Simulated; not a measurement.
`FCC1CC1` → `C1CC1` + `[CH]F` at 298.15 K and 1 bar (formal loss of a carbene).

Calculated with an electronic-structure code (gas phase, PBE0-D4/def2-TZVP geometries, no zero-point term in ΔE). CCSD(T)/CBS is the MP2 limit (def2-TZVPP, def2-QZVPP) plus CCSD(T) − MP2 in def2-TZVPP, frozen cores. This one scheme is used for every species. Each species was taken in one conformer, which may not be the lowest.

```
  species  CCSD(T)/CBS energy (Eh)  H − E (kJ/mol)  S (J/(mol·K))
`FCC1CC1`               -256.17913           286.6          303.4
  `C1CC1`               -117.73368           225.4          236.9
  `[CH]F`               -138.29972            42.7          223.2
```

H − E and S are ideal-gas, rigid-rotor, harmonic terms from PBE0-D4/def2-TZVP, for one conformer and one mirror image of each species. 1 Eh = 2625.50 kJ/mol, R = 8.31446 J/(mol·K).

**Question.** By hand: ΔE, ΔH, ΔS and ΔG.

**Answer.** ΔE = (-117.73368) + (-138.29972) − (-256.17913) = 0.14573 Eh = 382.6 kJ/mol. Δ(H − E) = 225.4 + 42.7 − 286.6 = -18.5, so ΔH = 364.1 kJ/mol. ΔS = 236.9 + 223.2 − 303.4 = 156.7 J/(mol·K). ΔG = 364.1 − 298.15 × (156.7)/1000 = 317.4 kJ/mol.

**Question.** By hand: the equilibrium constant, and the temperature at which ΔG would vanish if ΔH and ΔS stayed fixed.

**Answer.** log₁₀ K = −ΔG/(RT ln 10) = -55.6. ΔG = 0 at ΔH/ΔS = 2324 K.

The number of gas molecules changes by +1, which sets the sign of ΔS. A doubt of 5 kJ/mol in ΔE shifts log₁₀ K by 0.9 here. Other conformers and mirror images would add mixing entropy, several J/(mol·K) or more a flexible species. These are equilibria of isolated gas molecules and say nothing of rates. Largest T1 diagnostic: 0.018 (customary marks: 0.02 for closed shells, 0.045 for open ones).

Wall times of runs on species here (3 to 12 atoms): PBE0-D4/def2-TZVPP single point (3 runs), 0.71 to 2.6 s each; PBE0-D4/def2-TZVP relaxation (3 runs), 6 to 20 s each; MP2/def2-QZVPP single point (2 runs), 16 to 23 s each; PBE0-D4/def2-TZVP vibrational analysis (3 runs), 5.5 s to 2.2 min each. They ran on 2 to 4 threads of Arm Neoverse V1 (where recorded). Some hosts were shared, so the times are rough. The program was a development build.
